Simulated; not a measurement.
A nudged elastic band was laid between two geometries of C₃H₅Cl (9 atoms, charge 0, multiplicity 1).

These are results of RKS BLYP-D4/def2-SVP, not measurements.

| Item | Value |
| --- | --- |
| movable images | 7 |
| climbing image | yes |
| spring | 5.0 eV/Å² |
| optimiser | quadratic models (default) |
| start path | through a guess of the saddle point |
| force threshold | 0.05 eV/Å |
| iteration limit | 60 |
| end points | relaxed |

First end point:

```xyz
9
Properties=species:S:1:pos:R:3
C -0.296 1.329 -0.462
C 0.388 0.173 -0.384
C 0.098 -0.903 0.617
Cl -0.410 -2.465 -0.229
H -0.040 2.101 -1.203
H -1.138 1.547 0.215
H 1.219 -0.029 -1.082
H -0.725 -0.626 1.301
H 0.992 -1.174 1.210
```

Last end point:

```xyz
9
Properties=species:S:1:pos:R:3
C 0.094 1.401 -0.325
C -0.087 0.087 -0.552
C -0.148 -0.947 0.530
Cl 1.220 -2.174 0.343
H 0.113 2.130 -1.149
H 0.224 1.796 0.696
H -0.203 -0.288 -1.583
H -1.078 -1.545 0.484
H -0.046 -0.506 1.538
```

(1) Which bonds break or form, and what moves?

(2) Give the energies along the band, and the barrier.

(3) What is the geometry of the highest image?

(4) What are the harmonic wavenumbers there?

## Answers

(1) No bond is made or broken. The dihedral C1–C2–C3–H8 goes from -2 to 125°. The two ends are copies of one structure, up to a mirror image or an exchange of like atoms.

(2) The run converged. The highest image is number 4 of 0 to 8, 3.1 kcal/mol above the ends, which have the same energy within 2 meV. A vibrational analysis at the climbing image gives one clearly imaginary mode, 144i cm⁻¹: a first-order saddle point.

```
image  path coordinate (Å)  energy (kcal/mol)  dihedral C1–C2–C3–H8 (°)
    0                 0.00                0.0                        -2
    1                 0.44                0.4                        14
    2                 0.89                1.5                        30
    3                 1.33                2.6                        45
    4                 1.78                3.1                        60
    5                 2.22                2.6                        76
    6                 2.67                1.5                        92
    7                 3.11                0.4                       108
    8                 3.56                0.0                       125
```

(3) 
```xyz
9
Properties=species:S:1:pos:R:3:forces:R:3
C -0.121 1.413 -0.354 0.00 -0.01 0.00
C 0.171 0.111 -0.519 0.00 -0.01 0.00
C -0.021 -0.936 0.562 0.01 0.02 0.00
Cl 0.466 -2.603 0.003 0.00 -0.01 0.00
H 0.034 2.138 -1.166 0.00 0.00 0.00
H -0.524 1.805 0.594 0.00 0.01 0.00
H 0.573 -0.253 -1.478 0.00 0.00 0.00
H -1.079 -1.007 0.881 0.00 0.00 0.00
H 0.590 -0.714 1.460 0.00 -0.01 -0.01
```

(4) 144i, 252, 387, 518, 712, 883, 900, 907, 978, 1090, 1121, 1225, 1264, 1381, 1400, 1648, 2980, 3031, 3051, 3087, 3147 cm⁻¹.

The run took 2.6 min on 1 thread of Intel(R) Xeon(R) Platinum 8259CL CPU @ 2.50GHz (Skylake/Cascade Lake) (shared host), peak memory 0.13 GiB.
